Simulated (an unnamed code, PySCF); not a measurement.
This unnamed-code input computes a SVWN5/def2-TZVPD energy for triplet SiH4 at a fixed C4v geometry (silane's ground state is the tetrahedral singlet):

Unnamed-code input:
```yaml
crystal:
  periodic: [false, false, false]
  atoms:
    - {symbol: Si, position_ang: [-0.04116040, 0.00557533, -0.09268216]}
    - {symbol: H, position_ang: [0.36192716, 1.44513905, 0.31573958]}
    - {symbol: H, position_ang: [-1.19203177, 0.18280433, 0.92992068]}
    - {symbol: H, position_ang: [1.48015456, -0.22183166, -0.28114553]}
    - {symbol: H, position_ang: [-0.07380436, -1.48416638, 0.33303557]}
basis:
  gaussian:
    orbitals: def2-TZVPD
hamiltonian:
  xc: {name: SVWN5}
magnetization: {spin_polarized: true, initial_magnetization: 2}
output: {forces: true}
```

Question: Write the same calculation for PySCF and say what it gives.

Answer: 
```python
from pyscf import gto, scf, dft

mol = gto.M(
    atom='''
    Si   -0.04116040    0.00557533   -0.09268216
    H     0.36192716    1.44513905    0.31573958
    H    -1.19203177    0.18280433    0.92992068
    H     1.48015456   -0.22183166   -0.28114553
    H    -0.07380436   -1.48416638    0.33303557
    ''',
    basis='def2-tzvpd',
    charge=0,
    spin=2,
    verbose=4,
)

mf = dft.UKS(mol, xc='svwn').density_fit(auxbasis='def2-universal-jkfit')
mf.grids.level = 3
mf.conv_tol = 1e-9
mf.max_cycle = 100
mf.max_memory = 1500
mf.kernel()
if not mf.converged:
    mf = mf.newton()
    mf.kernel(mf.make_rdm1())
for _ in range(2):
    mo, _, stable, _ = mf.stability(return_status=True)
    if stable:
        break
    mf.kernel(mf.make_rdm1(mo, mf.mo_occ))
mf.analyze()
```
It gives -290.52405 Eh, and the unnamed code -290.52398 Eh, a difference of 0.07 mEh, from the treatment of integrals and grids.
